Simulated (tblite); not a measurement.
Species: chloroketene, C2HClO.
SMILES with atom numbers: `[O:1]=[C:2]=[CH:3][Cl:4]` (hydrogens: H5 on C3)

Method: GFN2-xTB as coded in tblite; computed harmonic values from a numerical Hessian at the method's own geometry, unscaled. This tight-binding method is rough: wavenumbers can miss measured ones by several per cent, in bad cases by 10 to 20.

Harmonic wavenumbers (cm⁻¹): 140.7, 354.9, 529.9, 533.0, 753.5, 1054.4, 1310.0, 2289.9, 3118.3.

A = 36734, B = 3004, C = 2777 MHz; mass 75.972 u (most abundant isotopes); point group Cs, symmetry number 1.

Problem. Zero-point energy?

Solution. Half the sum of the wavenumbers: 5042 cm⁻¹ = 14.42 kcal/mol.

Problem. Give the ideal-gas entropy at 400 K and 1 bar in the rigid-rotor, harmonic-oscillator model (classical rotation).

Solution. Translation 40.38, rotation 25.34, vibration 7.79: S = 73.5 cal/(mol K).

Problem. And Cp and H(400 K) − H(0)?

Solution. Cp = 16.82 cal/(mol K), of which vibrations give 8.87 (their classical limit is 9 R = 17.9); H(400 K) − H(0) = 4.97 kcal/mol without the zero-point energy, 1.79 from vibrations.

Problem. How do the functions run with temperature in this model?

Solution. 
| T (K) | S (cal/(mol K)) | Cp (cal/(mol K)) | H − H(0) (kcal/mol) | G − H(0) (kcal/mol) | ln q(vib) |
| --- | --- | --- | --- | --- | --- |
| 150 | 59.9 | 11.2 | 1.39 | -7.60 | 0.35 |
| 250 | 66.3 | 13.9 | 2.65 | -13.93 | 0.84 |
| 298.15 | 68.8 | 15.0 | 3.34 | -17.18 | 1.10 |
| 600 | 80.8 | 19.2 | 8.59 | -39.91 | 2.77 |
| 900 | 89.1 | 21.4 | 14.72 | -65.46 | 4.28 |

q(vib) and H(0) count from the zero-point level.

Problem. What must be added to the electronic energy to get the Gibbs energy at 400 K and 1 bar?

Solution. ZPE + [H(400 K) − H(0)] − T·S = 14.42 + 4.97 − 29.41 = -10.02 kcal/mol.

Hindered rotation and anharmonicity are outside this model.

Run time: the GFN2-xTB harmonic vibrations run behind this (5 atoms in its input) needed 0.05 s of wall time on one thread of Intel Xeon Platinum 8488C. The host was shared with other jobs.
